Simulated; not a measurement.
Job for the program: R-r2SCAN/def2-TZVPPD on SiH4 (SMILES [SiH4]) with ghost functions, monomers drawn apart or pushed together. Files ending in .json are basis or fitting sets from the Basis Set Exchange.

Input:
```yaml
crystal:
  periodic: [false, false, false]
  atoms:
    - {symbol: Si, position_ang: [-0.22715473, -0.01711905, 0.00445102]}
    - {symbol: H, position_ang: [-0.54673780, 1.34543988, 0.48454813]}
    - {symbol: H, position_ang: [-1.15566798, -0.98985786, 0.62142424]}
    - {symbol: H, position_ang: [1.16441058, -0.35825056, 0.37385341]}
    - {symbol: H, position_ang: [-0.37105497, -0.06596733, -1.46884053]}
basis:
  gaussian:
    orbitals: def2-TZVPPD.json
    ghost_atoms:
      - {symbol: P, position_ang: [0.48422382, 0.22590722, 7.37559225]}
      - {symbol: H, position_ang: [1.19061254, 1.09026514, 6.50078760]}
      - {symbol: H, position_ang: [0.77830501, -0.92911744, 6.60678084]}
      - {symbol: H, position_ang: [-0.75691191, 0.44507486, 6.72534028]}
hamiltonian:
  xc: {name: r2SCAN}
scf: {lower_state_search: off}
```

It printed:

```
WARN dft: RAYON_NUM_THREADS=1 ignored (pool sized by the plan → 1); use --threads N
Functional definition: r2SCAN
these checks for a lower state are left out or cut short: stability, starts, cluster_reference, orbital_swaps, neighbouring_geometries, increment
integrals: 0.10 GiB planned
1008 factors; their error is unknown
mean field: 0.69 GiB planned
mean field evaluation 1: about -7941.2606 eV, gradient 1.2e1 eV
mean field evaluation 2: about -7941.6603 eV, gradient 6.2e0 eV
mean field evaluation 4: about -7941.7767 eV, gradient 8.5e-2 eV
mean field evaluation 8: about -7941.7598 eV, gradient 3.5e-3 eV
mean field -7941.75977167 eV, -291.8542884909 hartree, gradient 1.9e-6 eV, S^2 0.000000; 0 other end points of the search recorded, 0 dependent functions left out
reference -7941.75978225 eV, -291.8542888797 hartree; 9, 9 occupied and 206, 206 virtual orbitals, 1008 factors
Total energy: -7941.75978225 eV, -291.8542888797 hartree
Checks for a lower state left out: stability, starts, cluster_reference, orbital_swaps, neighbouring_geometries, increment
```

The calculation finished and met its thresholds.

Cost: around 2.1 core-seconds (rough).
